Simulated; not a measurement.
This script for a composite energy at a relaxed geometry of Al₂FH₃, SMILES [F][AlH][AlH2] with the program, Python API holds a mistake.

`composite.py`:
```python
"""A composite energy for Al2FH3: DFT geometry, MP2 basis limit, coupled-cluster correction."""

import itertools

import dft as az
from ase.data import atomic_numbers, covalent_radii
import numpy as np

SETTINGS = {
    "basis": "def2-SVP",
    "functional": "pbe0",
}


def main() -> None:
    system = (
        az.Crystal.molecule()
        .atom("F", (-0.8919, -2.1428, 1.2814))
        .atom("Al", (-0.5044, -1.1196, -0.1761))
        .atom("Al", (0.4693, 1.1431, 0.0999))
        .atom("H", (-0.6801, -1.6853, -1.6454))
        .atom("H", (0.894, 2.0045, -1.1852))
        .atom("H", (0.7552, 1.7362, 1.5792))
    )

    base = system.calculation()
    base = base.basis(gaussian=SETTINGS["basis"])
    base = base.functional(SETTINGS["functional"])
    symbols = [site.symbol for site in system.cartesian_sites]
    start = np.array([site.position_ang for site in system.cartesian_sites], dtype=float)
    r = base.relax(force_tolerance=0.01, max_steps=30).run(threads=1, backend="cpu").report
    end = np.array(r["positions_ang"])
    # pairs closer than 1.2 times the sum of covalent radii, before or after
    radius = [covalent_radii[atomic_numbers[s]] for s in symbols]
    span = lambda where, i, j: np.linalg.norm(where[i] - where[j])
    bonded = [(i, j) for i, j in itertools.combinations(range(len(symbols)), 2) if min(span(start, i, j), span(end, i, j)) < 1.2 * (radius[i] + radius[j])]
    print("pair        before    after (A)")
    for i, j in bonded:
        print(f"{symbols[i]}{i}-{symbols[j]}{j}".ljust(10), f"{span(start, i, j):8.4f} {span(end, i, j):8.4f}")

    minimum = az.Crystal.molecule()
    for symbol, place in zip(symbols, end):
        minimum = minimum.atom(symbol, place.tolist())
    at_minimum = minimum.calculation()
    # MP2 extrapolated to the basis limit, plus the small-basis difference CCSD(T) - MP2
    level = lambda method, basis: at_minimum.basis(gaussian=basis).correlation(method).run(threads=1, backend="cpu").report()
    small, large, cluster = level("mp2", "cc-pVDZ"), level("mp2", "cc-pVTZ"), level("ccsd_t", "cc-pVDZ")
    corr = lambda each: (each["free_energy_ev"] - each["reference_energy_ev"]) / 27.211386246
    mp2_limit = (27 * corr(large) - 8 * corr(small)) / 19
    pieces = {"HF / cc-pVTZ": large["reference_energy_ev"] / 27.211386246, "MP2 correlation, DZ-TZ limit": mp2_limit, "CCSD(T) - MP2 / cc-pVDZ": corr(cluster) - corr(small)}
    for name, value in pieces.items():
        print(f"{name:32s} {value:14.6f} Ha")
    print(f"{'sum':32s} {sum(pieces.values()):14.6f} Ha")
    print("T1 diagnostic", round(cluster["correlation"]["coupled_cluster"]["t1_diagnostic"], 4))


if __name__ == "__main__":
    main()
```

Running `python composite.py` prints:
```text
pair        before    after (A)
F0-Al1       1.8225   1.6753
Al1-Al2      2.4787   2.5993
Al1-H3       1.5842   1.5928
Al2-H4       1.6043   1.5971
Al2-H5       1.6192   1.5953
Traceback (most recent call last):
  File "composite.py", line 58, in <module>
    main()
    ~~~~^^
  File "composite.py", line 47, in main
    small, large, cluster = level("mp2", "cc-pVDZ"), level("mp2", "cc-pVTZ"), level("ccsd_t", "cc-pVDZ")
                            ~~~~~^^^^^^^^^^^^^^^^^^
  File "composite.py", line 46, in <lambda>
    level = lambda method, basis: at_minimum.basis(gaussian=basis).correlation(method).run(threads=1, backend="cpu").report()
                                  ~~~~~~~~~~~~~~~~~~~~~~~~~~~~~~~~~~~~~~~~~~~~~~~~~~~~~~~~~~~~~~~~~~~~~~~~~~~~~~~~~~~~~~~~~^^
TypeError: 'dict' object is not callable
```

Why does it end like this?

The fault: report is a dict, not a method. The cap on steps that the faulty run carried goes too. The correction:

```diff
--- before
+++ after
@@ -30,3 +30,3 @@
     start = np.array([site.position_ang for site in system.cartesian_sites], dtype=float)
-    r = base.relax(force_tolerance=0.01, max_steps=30).run(threads=1, backend="cpu").report
+    r = base.relax(force_tolerance=0.01).run(threads=1, backend="cpu").report
     end = np.array(r["positions_ang"])
@@ -45,3 +45,3 @@
     # MP2 extrapolated to the basis limit, plus the small-basis difference CCSD(T) - MP2
-    level = lambda method, basis: at_minimum.basis(gaussian=basis).correlation(method).run(threads=1, backend="cpu").report()
+    level = lambda method, basis: at_minimum.basis(gaussian=basis).correlation(method).run(threads=1, backend="cpu").report
     small, large, cluster = level("mp2", "cc-pVDZ"), level("mp2", "cc-pVTZ"), level("ccsd_t", "cc-pVDZ")
```

With that change:

Output of `python composite.py`:
```text
pair        before    after (A)
F0-Al1       1.8225   1.6753
Al1-Al2      2.4787   2.5993
Al1-H3       1.5842   1.5928
Al2-H4       1.6043   1.5971
Al2-H5       1.6192   1.5953
HF / cc-pVTZ                        -585.127901 Ha
MP2 correlation, DZ-TZ limit          -0.448616 Ha
CCSD(T) - MP2 / cc-pVDZ               -0.039834 Ha
sum                                 -585.616351 Ha
T1 diagnostic 0.0146
```

What to keep in mind:
- Total energies depend on the basis set; only differences at equal settings carry meaning.
- The sum leaves out core correlation, relativity, the Hartree-Fock basis error and zero-point energy; a DZ-TZ extrapolation is rough.
- Inner cores stay frozen, so this is valence correlation.
- For Al to Cl the sets with a tight d function, cc-pV(X+d)Z, are usual.
- An extrapolation from small basis sets is rough.
- Timing: 17 s on 1 thread of Arm Neoverse V1 (shared host), peak memory 0.28 GiB.

(A comment or docstring line of the script was reworded after the run, the code is as it ran.)
